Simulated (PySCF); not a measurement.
**How the method moves the HOMO and LUMO of `CC(C)S`**

C₃H₈S.
SMILES with atom numbers: `[CH3:1][CH:2]([CH3:3])[SH:4]` (hydrogens: H5, H6, H7 on C1; H8 on C2; H9, H10, H11 on C3; H12 on S4)

Structure used (PBE0-D3(BJ)/def2-SVP), in Å, numbered top down from 1:
```
atom  x, y, z in Å
C1     0.824    1.008   -0.293
C2     0.156   -0.089    0.520
C3    -1.279   -0.349    0.090
S4     1.152   -1.626    0.540
H5     0.255    1.950   -0.216
H6     0.868    0.732   -1.359
H7     1.851    1.191    0.051
H8     0.162    0.201    1.585
H9    -1.318   -0.683   -0.960
H10   -1.747   -1.126    0.710
H11   -1.881    0.572    0.170
H12    1.073   -1.866   -0.789
```

Basis pcSseg-2 throughout (PySCF), one geometry. Isolated species at its PBE0-D3(BJ)/def2-SVP geometry (one conformer only).

Question: How do the orbital energies, the gap and the dipole change with the method?

Answer: 
| method | kind | HOMO (eV) | LUMO (eV) | gap (eV) | μ (D) | SCF cycles |
| --- | --- | --- | --- | --- | --- | --- |
| BLYP | GGA | -5.39 | -0.56 | 4.84 | 1.64 | 14 |
| B97-D | GGA | -5.51 | -0.50 | 5.01 | 1.69 | 13 |
| OPBE | GGA | -5.52 | -0.42 | 5.10 | 1.72 | 13 |
| PBE | GGA | -5.54 | -0.62 | 4.92 | 1.69 | 13 |
| KT3 | GGA | -5.63 | -0.67 | 4.96 | 1.64 | 13 |
| KT2 | GGA | -5.63 | -0.67 | 4.95 | 1.67 | 13 |
| BP86 | GGA | -5.64 | -0.62 | 5.02 | 1.70 | 13 |
| LDA | LDA | -5.65 | -0.80 | 4.85 | 1.73 | 13 |
| B97-2 | global hybrid | -6.52 | 0.24 | 6.76 | 1.73 | 12 |
| B3LYP | global hybrid | -6.54 | -0.05 | 6.49 | 1.69 | 12 |
| PBE0 | global hybrid | -6.77 | 0.23 | 7.00 | 1.73 | 12 |
| mPW1PW91 | global hybrid | -6.79 | 0.24 | 7.03 | 1.73 | 12 |
| HF | Hartree–Fock | -9.63 | 2.60 | 12.23 | 1.82 | 10 |

The HOMO spans 4.24 eV, from BLYP down to HF, and the gap runs from 4.84 eV (BLYP) to 12.23 eV (HF). Over the methods BLYP (0 %), B97-D (0 %), OPBE (0 %), PBE (0 %), KT3 (0 %), KT2 (0 %), BP86 (0 %), LDA (0 %), B97-2 (21 %), B3LYP (20 %), PBE0 (25 %), mPW1PW91 (25 %), HF (100 %), a straight line through the gap against the share of exact exchange rises by 0.74 eV for each 10 % (correlation coefficient 0.998). The dipole ranges from 1.64 D (KT3) to 1.82 D (HF). This basis has no diffuse functions.

The vertical ΔSCF ionisation energy at B3LYP/def2-SVPD is 9.12 eV; −ε(HOMO) comes closest to it with HF (9.63 eV).

Run times: 14 timed runs behind this (inputs of 12 atoms) needed 11 to 30 s of wall time each (median 26 s), on one thread of Arm Neoverse V1 or Arm Neoverse V2. Among them: HF/pcSseg-2 NMR shielding, 11 s; mPW1PW91/pcSseg-2 NMR shielding, 21 s; LDA/pcSseg-2 NMR shielding, 23 s; BP86/pcSseg-2 NMR shielding, 29 s; B97-D/pcSseg-2 NMR shielding, 29 s; BLYP/pcSseg-2 NMR shielding, 30 s. The times give a sense of scale, and aren't a controlled comparison. The hosts were shared with other jobs, which can slow a run.
